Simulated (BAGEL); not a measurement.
# CH3Cl (chloromethane) at HF/STO-3G (density fitting with qzvpp-jkfit)

Aim: the energy change on altering one bond length of CH3Cl (chloromethane) at HF/STO-3G (density fitting with qzvpp-jkfit), from 2 runs. 

The calculation is run with BAGEL 1.2.2.

5 further runs of the same task are left out: 1 that didn't finish, 4 set aside as unsound or not needed. Runs told in other sessions of the task aren't counted.

### Step 1. Starting point

The species is CH3Cl (5 atoms), meant as a singlet with charge 0. As SMILES, `CCl`. The coordinates come from a PBE0-D4/def2-TZVP relaxation.

Bond lengths: C1–Cl2 1.773 Å, C1–H3 1.087 Å, C1–H4 1.088 Å, C1–H5 1.088 Å. Angles: Cl2–C1–H3 108.7°, Cl2–C1–H4 108.7°, Cl2–C1–H5 108.6°, H3–C1–H4 110.3°, H3–C1–H5 110.3°, H4–C1–H5 110.3°.

### Step 2. A single-point energy at HF/STO-3G (density fitting with qzvpp-jkfit)

Input file input.json:

```json
{ "bagel" : [

{
  "title" : "molecule",
  "basis" : "sto-3g",
  "df_basis" : "qzvpp-jkfit",
  "angstrom" : true,
  "geometry" : [
    { "atom" : "C", "xyz" : [      -0.120900,       0.010000,       0.051300 ] },
    { "atom" : "Cl", "xyz" : [       1.469400,      -0.290800,      -0.672500 ] },
    { "atom" : "H", "xyz" : [      -0.284800,      -0.715400,       0.844700 ] },
    { "atom" : "H", "xyz" : [      -0.880000,      -0.097100,      -0.720100 ] },
    { "atom" : "H", "xyz" : [      -0.133800,       1.019700,       0.455100 ] }
  ]
},

{
  "title" : "hf"
},

{
  "title" : "print",
  "file" : "orbitals.molden",
  "orbitals" : true
}

]}
```

The run is started by

```bash
$ BAGEL_NUM_THREADS=1 BAGEL input.json > input.out
```

Output:

```text
* using 1 threads per process

  ===============================================================
  ===============================================================

  *** Geometry ***

  { "atom" : "C", "xyz" : [     -0.228468,      0.018897,      0.096943 ] },
  { "atom" : "Cl", "xyz" : [      2.776764,     -0.549532,     -1.270841 ] },
  { "atom" : "H", "xyz" : [     -0.538194,     -1.351910,      1.596252 ] },
  { "atom" : "H", "xyz" : [     -1.662959,     -0.183492,     -1.360792 ] },
  { "atom" : "H", "xyz" : [     -0.252845,      1.926954,      0.860014 ] },

  Number of auxiliary basis functions:      257

  Since a DF basis is specified, we compute 2- and 3-index integrals:
    o Being stored without compression. Storage requirement is 0.001 GB

  Number of basis functions:       17
  Number of electrons      :       26

    * METHOD: MOLECULE                             0.06

  *** RHF ***

  === Nuclear Repulsion ===
    51.5382871537

      * DIIS with orbital gradients will be used.

  === RHF iteration (sto-3g) ===
      0       -493.68147025          0.01837855           0.00
      1       -493.72019315          0.00515884           0.00
      2       -493.72263408          0.00098942           0.00
      3       -493.72279287          0.00004148           0.00
      4       -493.72279322          0.00000700           0.00
      5       -493.72279323          0.00000067           0.00
      6       -493.72279323          0.00000008           0.00
      7       -493.72279323          0.00000001           0.00
    * SCF iteration converged.

    * Permanent dipole moment:
           (    0.796059,    -0.150586,    -0.362299) a.u.

    * METHOD: HF                                   0.08

    * METHOD: PRINT                                0.00

  ===============================================================
```

It took 0.28 s on 1 thread of Arm Neoverse N1, shared host.

### Step 3. The distorted shape, same level

Input file input.json:

```json
{ "bagel": [

{
  "title": "molecule",
  "basis": "sto-3g",
  "df_basis": "qzvpp-jkfit",
  "angstrom": true,
  "geometry": [
    { "atom": "C", "xyz": [   -0.038947,    0.372715,   -0.345416 ] },
    { "atom": "Cl", "xyz": [    1.551353,    0.071915,   -1.069216 ] },
    { "atom": "H", "xyz": [   -0.284800,   -0.715400,    0.844700 ] },
    { "atom": "H", "xyz": [   -0.798047,    0.265615,   -1.116816 ] },
    { "atom": "H", "xyz": [   -0.051847,    1.382415,    0.058384 ] }
  ]
},
{ "title": "hf", "charge": 0 },
{ "title": "print", "file": "orbitals.molden", "orbitals": true }

]}
```

The run is started by

```bash
$ BAGEL_NUM_THREADS=1 BAGEL input.json > input.out
```

Output:

```text
* using 1 threads per process

  ===============================================================
  ===============================================================

  *** Geometry ***

  { "atom" : "C", "xyz" : [     -0.073599,      0.704329,     -0.652742 ] },
  { "atom" : "Cl", "xyz" : [      2.931632,      0.135900,     -2.020525 ] },
  { "atom" : "H", "xyz" : [     -0.538194,     -1.351910,      1.596252 ] },
  { "atom" : "H", "xyz" : [     -1.508090,      0.501940,     -2.110476 ] },
  { "atom" : "H", "xyz" : [     -0.097977,      2.612386,      0.110330 ] },

  Number of auxiliary basis functions:      257

  Since a DF basis is specified, we compute 2- and 3-index integrals:
    o Being stored without compression. Storage requirement is 0.001 GB

  Number of basis functions:       17
  Number of electrons      :       26

    * METHOD: MOLECULE                             0.06

  *** RHF ***

  === Nuclear Repulsion ===
    49.8780943074

      * DIIS with orbital gradients will be used.

  === RHF iteration (sto-3g) ===
      0       -493.54605925          0.02323200           0.00
      1       -493.59362167          0.00967779           0.00
      2       -493.60103601          0.00142547           0.00
      3       -493.60133989          0.00011652           0.00
      4       -493.60134267          0.00002325           0.00
      5       -493.60134278          0.00000235           0.00
      6       -493.60134278          0.00000033           0.00
      7       -493.60134278          0.00000007           0.00
      8       -493.60134278          0.00000002           0.00
      9       -493.60134278          0.00000001           0.00
    * SCF iteration converged.

    * Permanent dipole moment:
           (    0.776731,    -0.164382,    -0.336915) a.u.

    * METHOD: HF                                   0.09

    * METHOD: PRINT                                0.00

  ===============================================================
```

It took 0.28 s on 1 thread of Arm Neoverse N1, shared host.

### Step 4. What came out

Level: HF/STO-3G (density fitting with qzvpp-jkfit).

| quantity | value |
| --- | --- |
| first shape: total energy | -493.72279 Eh |
| first shape: dipole moment | 2.26 D |
| first shape: HOMO energy | -10.38 eV |
| first shape: LUMO energy | 10.36 eV |
| first shape: HOMO–LUMO gap | 20.74 eV |
| distorted shape: total energy | -493.60134 Eh |
| distorted shape: dipole moment | 2.19 D |
| distorted shape: HOMO energy | -9.63 eV |
| distorted shape: LUMO energy | 7.75 eV |
| distorted shape: HOMO–LUMO gap | 17.37 eV |
| energy change with the C1–H3 bond stretched from 1.087 to 1.631 Å | 3.305 eV |

With the C1–H3 bond stretched from 1.087 to 1.631 Å the energy rises by 3.30 eV (76 kcal/mol). The first shape isn't relaxed at this level, so the change isn't measured from a minimum. The minimal basis adds a large error of its own.
